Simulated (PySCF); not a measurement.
Identify the unknown among the candidates.

All candidates are C5H4.

| technique | computed result |
| --- | --- |
| UV, strongest line | among the 6 lowest singlet transitions: S2 at 5.09 eV (244 nm, f = 0.177) [TDDFT PBE0/def2-SVPD] |
| Dipole | 0.35 D [PBE0/def2-SVPD] |
| Rotational structure | rotational constants A, B, C: 23.895, 3.276, 2.936 GHz [GFN2-xTB] |
| Polarisability | 59.0 au [PBE0/def2-SVPD] |
| UV, first state | lowest singlet excitation: 4.78 eV (259 nm, f = 0.000) [TDDFT PBE0/def2-SVPD] |
| 1H NMR | chemical shifts (computed TMS as zero) by class: 7.27 (1 H), 3.87 (1 H), 1.42 (2 H) ppm [GIAO PBE0/pcSseg-1] |
| 13C NMR | chemical shifts (computed TMS as zero) by class: 123.4 (1 C), 111.9 (1 C), 106.7 (1 C), 77.7 (1 C), 13.2 (1 C) ppm [GIAO PBE0/pcSseg-1] |

The electronic properties come from PySCF, for the isolated species, density fitting. Levels stand in brackets. Geometry: GFN2-xTB; no solvent, vibrations or thermal averaging. NMR values are class means; diastereotopic atoms form classes of their own.

Task: Which candidate is it?
A. `C#CC1=CC1`
B. `C#CC1C=C1`
C. `C#CCC#C`

Result: A. It is `C#CC1=CC1`. Numbering: `[CH:1]#[C:2][C:3]1=[CH:4][CH2:5]1`. Its formula, C5H4, gives 4 degrees of unsaturation: 1 ring and 3 π bonds in the structure found. 5 carbons fall into 5 classes; from least to most shielded: alkene CH carbon [C4] (123.4 ppm), fully substituted alkene carbon [C3] (111.9 ppm), terminal alkyne carbon [C1] (106.7 ppm), alkyne carbon [C2] (77.7 ppm), allylic carbon [C5] (13.2 ppm). Hydrogen classes from least to most shielded: 1 H on an alkene CH carbon, C4 (7.27 ppm), 1 H on a terminal alkyne carbon, C1 (3.87 ppm), 2 H on an allylic carbon, C5 (1.42 ppm). S1 is mainly HOMO−1→LUMO (weight 0.99); the largest Löwdin shares of the orbital it empties are 0.34 on the terminal alkyne carbon, 0.28 on the alkyne carbon, 0.14 on the allylic carbon and 0.11 on the fully substituted alkene carbon, of the orbital it fills 0.29 on the alkene CH carbon, 0.21 on the fully substituted alkene carbon, 0.20 on the terminal alkyne carbon and 0.15 on the alkyne carbon. The optimised geometry has point group Cs and is an asymmetric top.

The others, at the same levels:
- `C#CC1C=C1` fails: it has 4 carbon classes against 5; its computed 13C shifts are 119.9 (2 C), 95.0 (1 C), 66.4 (1 C), 5.8 (1 C) ppm, 1H shifts are 7.27 (2 H), 2.13 (1 H), 0.96 (1 H) ppm and rotational constant A is 19.786 GHz (against 23.895 GHz).
- `C#CCC#C` fails: it has 3 carbon classes against 5; its computed 13C shifts are 82.4 (2 C), 76.3 (2 C), 11.3 (1 C) ppm, 1H shifts are 3.27 (2 H), 1.50 (2 H) ppm and rotational constant A is 17.704 GHz (against 23.895 GHz).

Time and hardware: 5 timed runs behind this (inputs of 9 atoms) needed 4.1 to 10 s of wall time each (median 6.9 s), on one thread of AMD EPYC 9R14 (where recorded). Of these: TDDFT PBE0/def2-SVPD, 4.6 s; PBE0/pcSseg-1 NMR shielding (3 runs), 4.1 to 7.7 s each. This isn't a like-for-like benchmark. Some hosts were shared, so the times are rough.
